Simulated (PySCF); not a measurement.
Compound: butylamine, C4H11N.
Bonds: C1–C2, C2–C3, C3–C4, C4–N5. Hydrogens: H6, H7, H8 on C1; H9, H10 on C2; H11, H12 on C3; H13, H14 on C4; H15, H16 on N5.

Level: wB97X-D/pcSseg-2 in PySCF, non-relativistic, on one gas-phase PBE0-D3(BJ)/def2-TZVP geometry that isn't relaxed in the solvent. The solvent is an IEF-PCM continuum (van der Waals radii × 1.2). Only the electrostatic response of the medium enters.

Gas phase at wB97X-D/pcSseg-2: HOMO -8.71 eV, LUMO 2.30 eV, dipole 1.39 D.

**Question.** What does the continuum do to the energy, the frontier levels and the dipole at wB97X-D/pcSseg-2 in chloroform?

**Answer.** 
```csv
solvent,ε,E(solvent) − E(gas) (kJ/mol),polarisation term (kJ/mol),distortion of the solute (kJ/mol),HOMO (eV),LUMO (eV),dipole (D)
chloroform,4.711,-12.85,-14.24,1.39,-8.76,2.50,1.67
```

Polarisation term: ½ Σ q·V over the induced surface charges. Distortion: the rise of the solute's own energy as its density leaves the gas-phase optimum.

**Question.** Which radius a makes the point-dipole formula ΔE = −[(ε − 1)/(2ε + 1)]·μ²/a³ give the value in chloroform, with the gas-phase dipole?

**Answer.** μ = 0.546 au and |ΔE| = 0.00490 Eh give a = 1.48 Å; the farthest nucleus lies 3.04 Å from the centroid of the nuclei, so such a sphere wouldn't even hold the nuclei. The formula assumes a rigid point dipole at the centre of a sphere.

Conformer computed: `[CH3:1][CH2:2][CH2:3][CH2:4][NH2:5]`: C1–C2–C3–C4 179°, C2–C3–C4–N5 64°, H–N5–C4–C3 -62°, H–N5–C4–C3 57°.

wB97X-D is run here without its empirical dispersion term; that term would change no orbital, density or response property at a fixed geometry.

Timing: two timed runs behind this (wB97X-D/pcSseg-2 NMR shielding; inputs of 16 atoms) took 63 s of wall time each, on one thread of Arm Neoverse V2. The hosts were shared with other jobs.
